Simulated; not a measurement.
Two isomers of C4H5F: A = `FC1C=CC1`, B = `C=C1CC1F`.

Gas-phase electronic energies from the program, PBE0-D4/def2-TZVP geometries. CCSD(T)/CBS adds triple-zeta CCSD(T) − MP2 to the extrapolated MP2 energy (def2 sets, frozen cores). DFT in def2-TZVPP. B3LYP here is the variant with VWN-RPA as its local correlation; programs differ in this.

Problem. Which is lower in electronic energy at CCSD(T)/CBS, and by how much? (Best estimate.)

Solution. The calculation gave: A, by 13.9 kcal/mol.

Problem. Give E(B) − E(A) in kcal/mol with B3LYP, PBE-D4, CCSD(T)/def2-TZVPP, B2PLYP, LDA (SPW92), B3LYP-D4, ωB97M-V. (Best estimate.)

Solution. The program gave: B3LYP 10.0, PBE-D4 10.3, CCSD(T)/def2-TZVPP 13.6, B2PLYP 11.7, LDA (SPW92) 11.0, B3LYP-D4 10.4, ωB97M-V 12.4. None reverses the order clearly.

Problem. Does the order hold for the free energy at 298.15 K (harmonic terms from PBE0-D4)? (Best estimate.)

Solution. The program gave: Yes: G(B) − G(A) = +12.6 kcal/mol.

Largest T1 diagnostic: 0.011.

Leaving LDA and LC-ωPBE aside and taking each functional with its dispersion term where it has one, the values, not all of them listed here, spread over 4.0 kcal/mol, from BLYP-D4 to PBE-QIDH. LDA lies +0.9 kcal/mol from PBE without D4. At CCSD(T), def2-SVP lies −1.9 kcal/mol from the extrapolated value and def2-TZVPP −0.4 kcal/mol.

Wall-clock times of runs on species here (10 atoms): BLYP-D4/def2-TZVPP single point (2 runs), 3.1 to 3.5 s each; LC-wPBE/def2-TZVPP single point, 4.2 s; wB97M-V/def2-TZVPP single point (2 runs), 15 s each; PBE0-D4/def2-TZVP vibrational analysis (2 runs), 3.6 to 4.7 min each. They ran on 2 threads of Intel Xeon Platinum 8259CL (where recorded). Some hosts were shared, so the times are rough. The program was a development build.
